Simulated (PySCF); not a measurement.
# BH₆PSi: core binding energies at several levels of theory

How much do the core binding energies of BH₆PSi (`BP[SiH3]`) depend on the level of theory, and what does each level cost?

Computed with PySCF 2.14.0, with density-fitted response routines of our own, on a single molecule in the gas phase. Atoms are numbered from 0 throughout.

**1. The molecule as given**

9 atoms, charge 0, multiplicity 1; geometry from: GFN2-xTB. The atoms were then displaced at random by about 0.01 Å, so the start is not that level's minimum.

Bonds of the start (Å): B0–P1 1.81, P1–Si2 2.21, B0–H3 1.14, B0–H4 1.20, P1–H5 1.37, Si2–H6 1.47, Si2–H7 1.49, Si2–H8 1.45.

**2. Relaxing the molecule at PBE0-D3(BJ)/def2-SVP**

Job settings and geometry (Å):

```
{"job": {"xc": "PBE0", "basis": "def2-SVP", "d3": "d3bj", "grid": 1, "shake": 0.01, "kind": "geom"}, "charge": 0, "multiplicity": 1}
B     -1.737970    -0.383690    -0.280930
P     -0.528040     0.209220     0.929890
Si     1.403530     0.449720    -0.125430
H     -2.428420    -1.257660    -0.049750
H     -1.919120     0.276300    -1.262390
H     -0.279540    -0.896500     1.701810
H      1.798850    -0.687320    -0.968780
H      2.436700     0.608180     0.935830
H      1.311820     1.664600    -0.913980
```

Run with:

```
OMP_NUM_THREADS=1 python probes_run.py task.json out
```

One launch serves the whole session: the jobs run in the order shown.

The program printed:

```text
step   0  E = -658.76569245  max force = 0.028893
step   1  E = -658.77161546  max force = 0.006226
step   2  E = -658.77184531  max force = 0.001107
step   3  E = -658.77189479  max force = 0.000912
step   4  E = -658.77193306  max force = 0.001346
step   5  E = -658.77196784  max force = 0.000938
step   6  E = -658.77199959  max force = 0.000294
step   7  E = -658.77202613  max force = 0.000480
step   8  E = -658.77203899  max force = 0.000556
step   9  E = -658.77204122  max force = 0.000266
optimisation converged
```

Wall time 14 s (1 thread of Arm Neoverse V2, shared host); peak memory 0.34 GiB.

Step by step:

```tsv
step	energy from step 0 (eV)	largest force component (eV/Å)
0	0.0000	1.4857
1	-0.1612	0.3202
2	-0.1674	0.0569
3	-0.1688	0.0469
4	-0.1698	0.0692
5	-0.1708	0.0482
6	-0.1716	0.0151
7	-0.1723	0.0247
8	-0.1727	0.0286
9	-0.1728	0.0137
```

Close pairs (by a distance rule), those that changed most:

```tsv
bond	before (Å)	after (Å)	change (Å)
B0–H3	1.138	1.206	+0.069
P1–H5	1.371	1.420	+0.048
Si2–H8	1.451	1.492	+0.040
B0–P1	1.812	1.851	+0.040
P1–Si2	2.214	2.242	+0.028
Si2–H6	1.470	1.494	+0.024
B0–H4	1.197	1.207	+0.011
Si2–H7	1.490	1.493	+0.003
```

The next job starts from the end point, and lists it.

```tsv
at the end point	value
point group (found at 0.08 Å tolerance)	C1
rotational constants (GHz, main isotopes)	14.690, 3.761, 3.195
dipole moment (D)	1.01
```

**3. Core holes by ΔSCF: SCAN, X2C**

Job settings and geometry (Å):

```
{"job": {"kind": "xps"}, "charge": 0, "multiplicity": 1}
B     -1.765404    -0.384509    -0.240524
P     -0.479977     0.065254     1.013667
Si     1.410772     0.496222    -0.111458
H     -2.570566    -1.250439    -0.001282
H     -1.865248     0.298829    -1.230726
H     -0.202174    -1.108859     1.761794
H      1.915761    -0.667767    -0.899490
H      2.465890     0.914724     0.857679
H      1.086985     1.625987    -1.029909
```

With the program's defaults for keys left out, this is: delta-SCF UKS SCAN, pcX-2 on the ionised atom, pcseg-1 elsewhere, spin-free X2C.

The program printed:

```text
ground state, core basis on atom 0 (B), 111 functions
  cycle   1  E = -660.52914609  |g| = 2.21e-01
  cycle   2  E = -660.51919619  |g| = 2.68e-01
  cycle   3  E = -660.54789643  |g| = 4.97e-02
  cycle   4  E = -660.54862004  |g| = 2.66e-02
  cycle   5  E = -660.54889290  |g| = 5.00e-03
  cycle   6  E = -660.54890079  |g| = 9.11e-04
  cycle   7  E = -660.54890053  |g| = 3.77e-04
  E(ground) = -660.60275424 Eh
hole in B 1s of atom 0
  cycle   1  E = -652.92620944  |g| = 1.15e+00
  cycle   2  E = -651.38173251  |g| = 1.84e+00
  cycle   3  E = -653.18911000  |g| = 4.42e-01
  cycle   4  E = -653.15697430  |g| = 5.03e-01
  cycle   5  E = -653.35577574  |g| = 9.07e-02
  cycle   6  E = -653.36286508  |g| = 4.03e-02
  cycle   7  E = -653.36516322  |g| = 2.92e-02
  cycle   8  E = -653.36638825  |g| = 2.73e-02
  cycle   9  E = -653.36763908  |g| = 1.96e-02
  cycle  10  E = -653.36817209  |g| = 8.67e-03
  cycle  11  E = -653.36824386  |g| = 2.65e-03
  cycle  12  E = -653.36825454  |g| = 1.05e-03
  cycle  13  E = -653.36825740  |g| = 4.30e-04
  E(ion) = -653.42291766 Eh   <S^2> = 1.1845   hole on atom = 1.000   binding energy = 195.373 eV
ground state, core basis on atom 1 (P), 122 functions
  cycle   1  E = -660.67059014  |g| = 3.39e-01
  cycle   2  E = -660.67046522  |g| = 3.39e-02
  cycle   3  E = -660.67000025  |g| = 5.16e-02
  cycle   4  E = -660.67086701  |g| = 6.23e-03
  cycle   5  E = -660.67087604  |g| = 3.47e-03
  cycle   6  E = -660.67088409  |g| = 1.35e-04
  E(ground) = -660.69299464 Eh
hole in P 1s of atom 1
  cycle   1  E = -580.51398903  |g| = 4.72e+00
  cycle   2  E = -580.70210031  |g| = 2.16e+00
  cycle   3  E = -581.00174047  |g| = 1.00e+00
  cycle   4  E = -581.58983643  |g| = 3.53e-01
  cycle   5  E = -581.66529801  |g| = 1.21e-01
  cycle   6  E = -581.67331498  |g| = 4.20e-02
  cycle   7  E = -581.67431224  |g| = 7.60e-03
  cycle   8  E = -581.67433643  |g| = 4.16e-03
  cycle   9  E = -581.67434709  |g| = 3.56e-04
  E(ion) = -581.69687728 Eh   <S^2> = 0.7520   hole on atom = 1.000   binding energy = 2149.594 eV
hole in P 2p of atom 1
  cycle   1  E = -655.24900477  |g| = 1.39e+00
  cycle   2  E = -655.09867660  |g| = 1.21e+00
  cycle   3  E = -655.59995343  |g| = 2.59e-01
  cycle   4  E = -655.64135665  |g| = 1.02e-01
  cycle   5  E = -655.64705098  |g| = 4.22e-02
  cycle   6  E = -655.64809884  |g| = 9.60e-03
  cycle   7  E = -655.64815459  |g| = 3.06e-03
  cycle   8  E = -655.64816069  |g| = 1.03e-03
  cycle   9  E = -655.64816215  |g| = 2.64e-04
  E(ion) = -655.68155990 Eh   <S^2> = 0.7545   hole on atom = 1.002   binding energy = 136.368 eV
  2p3/2 = 136.118 eV   2p1/2 = 137.007 eV
ground state, core basis on atom 2 (Si), 122 functions
  cycle   1  E = -660.64968389  |g| = 2.90e-01
  cycle   2  E = -660.64872126  |g| = 7.00e-02
  cycle   3  E = -660.64668569  |g| = 9.54e-02
  cycle   4  E = -660.65031881  |g| = 1.15e-02
  cycle   5  E = -660.65035955  |g| = 2.72e-03
  cycle   6  E = -660.65035957  |g| = 3.18e-04
  E(ground) = -660.66061838 Eh
hole in Si 1s of atom 2
  cycle   1  E = -591.70563568  |g| = 4.35e+00
  cycle   2  E = -591.64262097  |g| = 2.18e+00
  cycle   3  E = -592.22885946  |g| = 8.33e-01
  cycle   4  E = -592.68163121  |g| = 3.37e-01
  cycle   5  E = -592.76695773  |g| = 8.20e-02
  cycle   6  E = -592.77046800  |g| = 4.15e-02
  cycle   7  E = -592.77168425  |g| = 1.42e-02
  cycle   8  E = -592.77184513  |g| = 3.67e-03
  cycle   9  E = -592.77185529  |g| = 1.18e-03
  cycle  10  E = -592.77185496  |g| = 2.15e-04
  E(ion) = -592.79036260 Eh   <S^2> = 0.7525   hole on atom = 1.000   binding energy = 1846.844 eV
hole in Si 2p of atom 2
  cycle   1  E = -656.36389857  |g| = 1.23e+00
  cycle   2  E = -656.10205244  |g| = 1.17e+00
  cycle   3  E = -656.61629825  |g| = 3.06e-01
  cycle   4  E = -656.68716824  |g| = 1.01e-01
  cycle   5  E = -656.69473266  |g| = 2.85e-02
  cycle   6  E = -656.69527320  |g| = 9.66e-03
  cycle   7  E = -656.69533989  |g| = 3.62e-03
  cycle   8  E = -656.69535179  |g| = 1.07e-03
  cycle   9  E = -656.69535243  |g| = 3.08e-04
  E(ion) = -656.71727321 Eh   <S^2> = 0.7531   hole on atom = 1.002   binding energy = 107.304 eV
  2p3/2 = 107.077 eV   2p1/2 = 107.701 eV
```

It took 13 s on 1 thread of Arm Neoverse V2, shared host; peak memory 0.41 GiB.

Binding energies by hole, beside the orbital energy of the ground state; the difference holds orbital relaxation and, for a density functional, its self-interaction error:

```tsv
hole	stands for	environment	ΔSCF (eV; 2p as the shell's mean)	−ε (eV)	⟨S²⟩
B1s on B0	B0	boron bonded to P, 2 H	195.37 (doubtful)	180.5	1.185
P1s on P1	P1	phosphorus bonded to B, Si, H	2149.59	2092.7	0.752
P2p on P1	P1	phosphorus bonded to B, Si, H	136.41	125.7	0.754
Si1s on Si2	Si2	silicon bonded to P, 3 H	1846.84	1793.9	0.753
Si2p on Si2	Si2	silicon bonded to P, 3 H	107.29	96.7	0.753
```

Doubtful: the ion did not converge, its hole moved, or its ⟨S²⟩ is well above 0.75.

With the spin-orbit splitting: P1 2p3/2 136.12, 2p1/2 137.01 eV; Si2 2p3/2 107.08, 2p1/2 107.70 eV. The table gives each 2p level as the mean over the whole 2p shell (two parts 2p3/2, one part 2p1/2), which differs a little from the single hole in the log.

**4. Core-electron binding energies: B3LYP, X2C**

The job, as its differences from that of step 3:

```diff
@@ -1,2 +1,2 @@
-{"job": {"kind": "xps"}, "charge": 0, "multiplicity": 1}
+{"job": {"kind": "xps", "xc": "B3LYP"}, "charge": 0, "multiplicity": 1}
 B     -1.765404    -0.384509    -0.240524
```

With the program's defaults for keys left out, this is: delta-SCF UKS B3LYP, pcX-2 on the ionised atom, pcseg-1 elsewhere, spin-free X2C.

The program printed:

```text
ground state, core basis on atom 0 (B), 111 functions
  cycle   1  E = -660.59671689  |g| = 1.85e-01
  cycle   2  E = -660.59582501  |g| = 1.87e-01
  cycle   3  E = -660.60970133  |g| = 3.29e-02
  cycle   4  E = -660.61003984  |g| = 1.43e-02
  cycle   5  E = -660.61011659  |g| = 2.38e-03
  cycle   6  E = -660.61011858  |g| = 2.91e-04
  E(ground) = -660.61001464 Eh
hole in B 1s of atom 0
  cycle   1  E = -652.97260780  |g| = 1.16e+00
  cycle   2  E = -651.70154416  |g| = 1.75e+00
  cycle   3  E = -653.26327076  |g| = 4.32e-01
  cycle   4  E = -653.32242658  |g| = 3.47e-01
  cycle   5  E = -653.41181756  |g| = 4.36e-02
  cycle   6  E = -653.41358053  |g| = 1.81e-02
  cycle   7  E = -653.41417680  |g| = 1.05e-02
  cycle   8  E = -653.41465454  |g| = 8.42e-03
  cycle   9  E = -653.41558245  |g| = 7.36e-03
  cycle  10  E = -653.41563513  |g| = 5.27e-03
  cycle  11  E = -653.41565254  |g| = 8.06e-04
  cycle  12  E = -653.41565879  |g| = 2.89e-04
  E(ion) = -653.41554982 Eh   <S^2> = 0.9931   hole on atom = 1.000   binding energy = 195.771 eV
ground state, core basis on atom 1 (P), 122 functions
  cycle   1  E = -660.71080259  |g| = 1.90e-01
  cycle   2  E = -660.71089235  |g| = 3.03e-02
  cycle   3  E = -660.71091657  |g| = 1.66e-02
  cycle   4  E = -660.71095693  |g| = 3.29e-03
  cycle   5  E = -660.71096155  |g| = 5.18e-04
  cycle   6  E = -660.71096255  |g| = 9.57e-05
  E(ground) = -660.71091163 Eh
hole in P 1s of atom 1
  cycle   1  E = -580.62707892  |g| = 4.76e+00
  cycle   2  E = -580.94131960  |g| = 2.11e+00
  cycle   3  E = -581.45495733  |g| = 7.54e-01
  cycle   4  E = -581.73694392  |g| = 2.64e-01
  cycle   5  E = -581.77944826  |g| = 5.12e-02
  cycle   6  E = -581.78085080  |g| = 1.88e-02
  cycle   7  E = -581.78106204  |g| = 2.34e-03
  cycle   8  E = -581.78106543  |g| = 5.23e-04
  cycle   9  E = -581.78106479  |g| = 8.34e-05
  E(ion) = -581.78104794 Eh   <S^2> = 0.7517   hole on atom = 1.000   binding energy = 2147.791 eV
hole in P 2p of atom 1
  cycle   1  E = -655.31579415  |g| = 1.37e+00
  cycle   2  E = -655.27257718  |g| = 1.14e+00
  cycle   3  E = -655.68796090  |g| = 1.67e-01
  cycle   4  E = -655.70469576  |g| = 6.79e-02
  cycle   5  E = -655.70739049  |g| = 1.84e-02
  cycle   6  E = -655.70759469  |g| = 1.64e-03
  cycle   7  E = -655.70759631  |g| = 7.44e-04
  cycle   8  E = -655.70759624  |g| = 1.39e-04
  E(ion) = -655.70766693 Eh   <S^2> = 0.7527   hole on atom = 1.002   binding energy = 136.145 eV
  2p3/2 = 135.892 eV   2p1/2 = 136.775 eV
ground state, core basis on atom 2 (Si), 122 functions
  cycle   1  E = -660.68182388  |g| = 1.64e-01
  cycle   2  E = -660.68188555  |g| = 3.47e-02
  cycle   3  E = -660.68189707  |g| = 2.25e-02
  cycle   4  E = -660.68201295  |g| = 6.61e-03
  cycle   5  E = -660.68202911  |g| = 6.36e-04
  cycle   6  E = -660.68203020  |g| = 7.61e-05
  E(ground) = -660.68196137 Eh
hole in Si 1s of atom 2
  cycle   1  E = -591.77595344  |g| = 4.39e+00
  cycle   2  E = -591.97863810  |g| = 2.06e+00
  cycle   3  E = -592.56193861  |g| = 6.70e-01
  cycle   4  E = -592.81140167  |g| = 2.60e-01
  cycle   5  E = -592.86142112  |g| = 4.14e-02
  cycle   6  E = -592.86244480  |g| = 1.51e-02
  cycle   7  E = -592.86261283  |g| = 3.88e-03
  cycle   8  E = -592.86262489  |g| = 7.30e-04
  cycle   9  E = -592.86262523  |g| = 2.93e-04
  E(ion) = -592.86258431 Eh   <S^2> = 0.7520   hole on atom = 1.000   binding energy = 1845.459 eV
hole in Si 2p of atom 2
  cycle   1  E = -656.40421228  |g| = 1.22e+00
  cycle   2  E = -656.31605620  |g| = 1.05e+00
  cycle   3  E = -656.70561789  |g| = 2.09e-01
  cycle   4  E = -656.73714801  |g| = 6.92e-02
  cycle   5  E = -656.74070648  |g| = 1.44e-02
  cycle   6  E = -656.74084845  |g| = 2.92e-03
  cycle   7  E = -656.74085449  |g| = 9.40e-04
  cycle   8  E = -656.74085539  |g| = 4.01e-04
  E(ion) = -656.74077902 Eh   <S^2> = 0.7531   hole on atom = 1.002   binding energy = 107.245 eV
  2p3/2 = 107.013 eV   2p1/2 = 107.632 eV
```

Wall time 13 s (1 thread of Arm Neoverse V2, shared host); peak memory 0.45 GiB.

The holes in one table. −ε is the ground-state orbital energy:

```tsv
hole	stands for	environment	ΔSCF (eV; 2p as the shell's mean)	−ε (eV)	⟨S²⟩
B1s on B0	B0	boron bonded to P, 2 H	195.77 (doubtful)	184.1	0.993
P1s on P1	P1	phosphorus bonded to B, Si, H	2147.79	2102.1	0.752
P2p on P1	P1	phosphorus bonded to B, Si, H	136.19	127.9	0.753
Si1s on Si2	Si2	silicon bonded to P, 3 H	1845.46	1803.4	0.752
Si2p on Si2	Si2	silicon bonded to P, 3 H	107.22	99.3	0.753
```

Doubtful: the ion did not converge, its hole moved, or its ⟨S²⟩ is well above 0.75.

With the spin-orbit splitting: P1 2p3/2 135.89, 2p1/2 136.77 eV; Si2 2p3/2 107.01, 2p1/2 107.63 eV. The table gives each 2p level as the mean over the whole 2p shell (two parts 2p3/2, one part 2p1/2), which differs a little from the single hole in the log.

**5. X-ray photoelectron lines: PBE0, X2C**

The job, as its differences from that of step 4:

```diff
@@ -1,2 +1,2 @@
-{"job": {"kind": "xps", "xc": "B3LYP"}, "charge": 0, "multiplicity": 1}
+{"job": {"kind": "xps", "xc": "PBE0"}, "charge": 0, "multiplicity": 1}
 B     -1.765404    -0.384509    -0.240524
```

With the program's defaults for keys left out, this is: delta-SCF UKS PBE0, pcX-2 on the ionised atom, pcseg-1 elsewhere, spin-free X2C.

The program printed:

```text
ground state, core basis on atom 0 (B), 111 functions
  cycle   1  E = -660.24931319  |g| = 1.64e-01
  cycle   2  E = -660.25059450  |g| = 1.53e-01
  cycle   3  E = -660.25982454  |g| = 2.64e-02
  cycle   4  E = -660.26004042  |g| = 1.16e-02
  cycle   5  E = -660.26008943  |g| = 1.68e-03
  cycle   6  E = -660.26009133  |g| = 2.50e-04
  E(ground) = -660.26001752 Eh
hole in B 1s of atom 0
  cycle   1  E = -652.64533664  |g| = 1.16e+00
  cycle   2  E = -651.54276388  |g| = 1.65e+00
  cycle   3  E = -652.93640703  |g| = 4.31e-01
  cycle   4  E = -653.02326877  |g| = 2.87e-01
  cycle   5  E = -653.08448191  |g| = 3.95e-02
  cycle   6  E = -653.08636762  |g| = 1.94e-02
  cycle   7  E = -653.08738739  |g| = 1.47e-02
  cycle   8  E = -653.08849663  |g| = 1.31e-02
  cycle   9  E = -653.09005137  |g| = 1.60e-02
  cycle  10  E = -653.09029161  |g| = 4.65e-03
  cycle  11  E = -653.09031361  |g| = 1.24e-03
  cycle  12  E = -653.09032405  |g| = 6.74e-04
  cycle  13  E = -653.09032628  |g| = 1.31e-04
  E(ion) = -653.09023874 Eh   <S^2> = 1.1256   hole on atom = 1.000   binding energy = 195.100 eV
ground state, core basis on atom 1 (P), 122 functions
  cycle   1  E = -660.36152112  |g| = 2.41e-01
  cycle   2  E = -660.36158047  |g| = 2.19e-02
  cycle   3  E = -660.36158233  |g| = 1.44e-02
  cycle   4  E = -660.36161439  |g| = 3.61e-03
  cycle   5  E = -660.36161800  |g| = 4.66e-04
  E(ground) = -660.36161809 Eh
hole in P 1s of atom 1
  cycle   1  E = -580.30223016  |g| = 4.76e+00
  cycle   2  E = -580.73691748  |g| = 1.97e+00
  cycle   3  E = -581.22565348  |g| = 6.41e-01
  cycle   4  E = -581.42764213  |g| = 2.13e-01
  cycle   5  E = -581.45550114  |g| = 3.67e-02
  cycle   6  E = -581.45623439  |g| = 1.31e-02
  cycle   7  E = -581.45633536  |g| = 1.64e-03
  cycle   8  E = -581.45633681  |g| = 4.46e-04
  E(ion) = -581.45632923 Eh   <S^2> = 0.7518   hole on atom = 1.000   binding energy = 2147.122 eV
hole in P 2p of atom 1
  cycle   1  E = -654.97404606  |g| = 1.37e+00
  cycle   2  E = -654.99707965  |g| = 1.05e+00
  cycle   3  E = -655.35036489  |g| = 1.47e-01
  cycle   4  E = -655.36356679  |g| = 5.74e-02
  cycle   5  E = -655.36549853  |g| = 1.49e-02
  cycle   6  E = -655.36563050  |g| = 1.52e-03
  cycle   7  E = -655.36563333  |g| = 6.72e-04
  cycle   8  E = -655.36563294  |g| = 1.67e-04
  E(ion) = -655.36570635 Eh   <S^2> = 0.7532   hole on atom = 1.002   binding energy = 135.946 eV
  2p3/2 = 135.691 eV   2p1/2 = 136.571 eV
ground state, core basis on atom 2 (Si), 122 functions
  cycle   1  E = -660.33153780  |g| = 2.08e-01
  cycle   2  E = -660.33159299  |g| = 2.28e-02
  cycle   3  E = -660.33160158  |g| = 1.55e-02
  cycle   4  E = -660.33164785  |g| = 3.04e-03
  cycle   5  E = -660.33165133  |g| = 4.12e-04
  E(ground) = -660.33158825 Eh
hole in Si 1s of atom 2
  cycle   1  E = -591.45612611  |g| = 4.38e+00
  cycle   2  E = -591.80877196  |g| = 1.92e+00
  cycle   3  E = -592.32541430  |g| = 5.77e-01
  cycle   4  E = -592.50867533  |g| = 2.12e-01
  cycle   5  E = -592.54192423  |g| = 3.03e-02
  cycle   6  E = -592.54247874  |g| = 1.04e-02
  cycle   7  E = -592.54255932  |g| = 2.70e-03
  cycle   8  E = -592.54256494  |g| = 5.37e-04
  cycle   9  E = -592.54256464  |g| = 2.44e-04
  E(ion) = -592.54253188 Eh   <S^2> = 0.7521   hole on atom = 1.000   binding energy = 1844.634 eV
hole in Si 2p of atom 2
  cycle   1  E = -656.06625191  |g| = 1.22e+00
  cycle   2  E = -656.05162799  |g| = 9.62e-01
  cycle   3  E = -656.37495756  |g| = 1.85e-01
  cycle   4  E = -656.39941703  |g| = 5.79e-02
  cycle   5  E = -656.40190283  |g| = 1.13e-02
  cycle   6  E = -656.40199080  |g| = 2.46e-03
  cycle   7  E = -656.40199445  |g| = 8.57e-04
  cycle   8  E = -656.40199640  |g| = 3.64e-04
  E(ion) = -656.40192697 Eh   <S^2> = 0.7538   hole on atom = 1.002   binding energy = 106.932 eV
  2p3/2 = 106.700 eV   2p1/2 = 107.316 eV
```

It took 13 s on 1 thread of Arm Neoverse V2, shared host; peak memory 0.45 GiB.

The holes in one table. −ε is the ground-state orbital energy:

```tsv
hole	stands for	environment	ΔSCF (eV; 2p as the shell's mean)	−ε (eV)	⟨S²⟩
B1s on B0	B0	boron bonded to P, 2 H	195.10 (doubtful)	185.1	1.126
P1s on P1	P1	phosphorus bonded to B, Si, H	2147.12	2106.4	0.752
P2p on P1	P1	phosphorus bonded to B, Si, H	135.98	128.9	0.753
Si1s on Si2	Si2	silicon bonded to P, 3 H	1844.63	1807.2	0.752
Si2p on Si2	Si2	silicon bonded to P, 3 H	106.91	100.0	0.754
```

Doubtful: the ion did not converge, its hole moved, or its ⟨S²⟩ is well above 0.75.

With the spin-orbit splitting: P1 2p3/2 135.69, 2p1/2 136.57 eV; Si2 2p3/2 106.70, 2p1/2 107.32 eV. The table gives each 2p level as the mean over the whole 2p shell (two parts 2p3/2, one part 2p1/2), which differs a little from the single hole in the log.

(Continued in part 2 of 3.)
